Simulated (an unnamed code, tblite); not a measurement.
Isomers of Li3H6⁻ (singlet), found by a short tight-binding search and relaxed with PBE-D4/def2-TZVPD in the unnamed code.

The xTB rows come from tblite. Correlated methods freeze no core orbitals; core or outer-core shells of Li are correlated, in sets that lack core-valence functions.

A: At PBE-D4/def2-TZVPD the highest occupied level of the charge -1 singlet lies above zero (up to 0.02 eV). The electron is either unbound and held by the finite basis, or the level is raised by self-interaction error.

Other spin states were run for one of them alone.

A:

```xyz
9

Li   -0.210   -0.332   -1.113
Li   -1.642   -0.953    0.236
Li    0.557    0.096    1.447
H     1.581    0.665    2.716
H    -1.798   -1.060   -1.550
H     0.159   -1.431    0.339
H     1.380    0.999   -1.429
H    -0.878    0.738    0.298
H     0.851    1.277   -0.945
```

B:

```xyz
9

Li    1.0925   -1.1116   -0.6375
Li   -0.2820    0.6045    0.3835
Li   -0.9830   -0.4952   -1.6267
H     1.5423    0.3068    0.4142
H    -1.3390    1.1712   -0.9920
H     0.3851    0.8920    2.2149
H    -0.6315   -1.2010    0.0937
H     0.5134   -1.2404   -2.3647
H    -0.2977    1.0738    2.5146
```

Q: Estimate their order by electronic energy at CCSD(T)/def2-TZVPPD, counted from the lowest.

A: B (0.0) < A (11.4), in kcal/mol.

Q: Do the other levels pick the same lowest one?

A: Not GFN2-xTB. Energies above each level's lowest (kcal/mol):

```json
{"level": "GFN1-xTB", "A": "26.5", "B": "0.0"}
{"level": "GFN2-xTB", "A": "0.0", "B": "3.9"}
{"level": "HF/def2-TZVPPD", "A": "11.6", "B": "0.0"}
{"level": "PBE-D4/def2-TZVPD", "A": "10.9", "B": "0.0"}
{"level": "r2SCAN-D4/def2-TZVPD", "A": "11.0", "B": "0.0"}
{"level": "B97M-V/def2-TZVPD", "A": "11.5", "B": "0.0"}
{"level": "PBE0-D4/def2-TZVPD", "A": "11.2", "B": "0.0"}
{"level": "ωB97X-V/def2-TZVPD", "A": "11.4", "B": "0.0"}
{"level": "MP2/def2-TZVPPD", "A": "11.6", "B": "0.0"}
{"level": "CCSD/def2-TZVPPD", "A": "11.4", "B": "0.0"}
{"level": "CCSD(T)/def2-TZVPPD", "A": "11.4", "B": "0.0"}
```
Point groups (tolerance 0.1 Å): A not assigned, B not assigned. Lower isomers may exist.

Time and hardware: timed runs behind this (inputs of 9 atoms), on Arm Neoverse V2. For example: PBE0-D4/def2-TZVPD single point in the unnamed code (2 runs), 0.7 to 1 s each on 4 threads; B97M-V/def2-TZVPD single point in the unnamed code (2 runs), 2.2 to 2.3 s each on 4 threads; CCSD(T)/def2-TZVPPD single point in the unnamed code (2 runs), 7.5 s each on 4 threads. Each time covers all that its run computed. The hosts were shared with other jobs. The unnamed code was a development build.
